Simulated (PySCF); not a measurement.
# SiH2Cl (chlorosilyl radical): UB3LYP/STO-3G

What is the energy change on altering one bond length of SiH2Cl (chlorosilyl radical) at UB3LYP/STO-3G? The job is set up through a Python script.

The results are computed with PySCF 2.14.0.

9 further runs of the same task are left out: 9 set aside as unsound or not needed.

**1. The system as given**

The species is SiH2Cl (4 atoms), meant as a doublet with charge 0. As SMILES, `[SiH2]Cl`. The coordinates come from a GFN2-xTB relaxation.

Bond lengths: Si1–Cl2 2.022 Å, Si1–H3 1.451 Å, Si1–H4 1.451 Å. Angles: Cl2–Si1–H3 110.3°, Cl2–Si1–H4 110.2°, H3–Si1–H4 114.9°.

**2. A single-point energy at UB3LYP/STO-3G**

Input file run.py:

```python
from pyscf import gto, dft

system = gto.M(
    atom='Si -0.283580 0.237700 0.131590; Cl 1.597690 -0.059610 0.811090; H -1.065000 -0.978280 0.263310; H -0.249110 0.800200 -1.205980',
    basis='sto-3g',
    verbose=3,
    max_memory=1860,
    spin=1,
)

mf = dft.UKS(system)
mf.xc = 'b3lyp'
mf.conv_tol = 1e-10
mf.grids.level = 5
mf.kernel()
if not mf.converged:
    mf = mf.newton().run(mf.mo_coeff, mf.mo_occ)

etot = mf.e_tot
print(f'total energy: {etot:.8f} hartree')
```

The run is started by

```bash
OMP_NUM_THREADS=1 python run.py
```

Standard output:

```text
WARN: HOMO -0.115950994533434 >= LUMO -0.115950994533433

converged SCF energy = -742.494707434366  <S^2> = 0.75040188  2S+1 = 2.0004018
total energy: -742.49470743 hartree
```

Wall time 3.6 s (1 thread of Arm Neoverse V2, shared host); peak memory 0.21 GiB.

**3. The distorted shape, same level**

Input file input.py:

```python
from pyscf import gto, dft

system = gto.M(
    atom='''
Si  -0.127288   0.480908   0.105245
Cl   1.753982   0.183598   0.784745
H   -1.065000  -0.978280   0.263310
H   -0.092818   1.043408  -1.232325
''',
    verbose=3,
    basis='sto-3g',
    spin=1,
    max_memory=1860,
)

mf = dft.UKS(system, xc='b3lyp')
mf.conv_tol = 1e-10
mf.grids.level = 5
mf.kernel()
if not mf.converged:
    mf = mf.newton().run(mf.mo_coeff, mf.mo_occ)

etot = mf.e_tot
print('E(%s) = %.9f' % ('B3LYP', etot))
```

The run is started by

```bash
OMP_NUM_THREADS=1 python input.py
```

Standard output:

```text
converged SCF energy = -742.469416116122  <S^2> = 0.75053408  2S+1 = 2.000534
E(B3LYP) = -742.469416116
```

It took 3.6 s on 1 thread of Arm Neoverse V2, shared host; peak memory 0.21 GiB.

**4. Summary of results**

At UB3LYP/STO-3G:

| quantity | value |
| --- | --- |
| first shape: total energy | -742.49471 Eh |
| first shape: dipole moment | 2.40 D |
| first shape: HOMO energy (highest over α and β) | -3.49 eV |
| first shape: LUMO energy (lowest over α and β) | 0.20 eV |
| first shape: ⟨S²⟩ | 0.750 |
| distorted shape: total energy | -742.46942 Eh |
| distorted shape: dipole moment | 2.27 D |
| distorted shape: HOMO energy (highest over α and β) | -3.51 eV |
| distorted shape: LUMO energy (lowest over α and β) | 0.03 eV |
| distorted shape: ⟨S²⟩ | 0.751 |
| energy change with the Si1–H3 bond stretched from 1.451 to 1.742 Å | 0.688 eV |

What this shows: With the Si1–H3 bond stretched from 1.451 to 1.742 Å the energy rises by 0.69 eV (66.4 kJ/mol). The first shape isn't relaxed at this level, so the change isn't measured from a minimum. The minimal basis adds a large error of its own. Mulliken charges (distorted shape) run from -0.33 on Cl2 to +0.54 on Si1; they depend strongly on the basis.
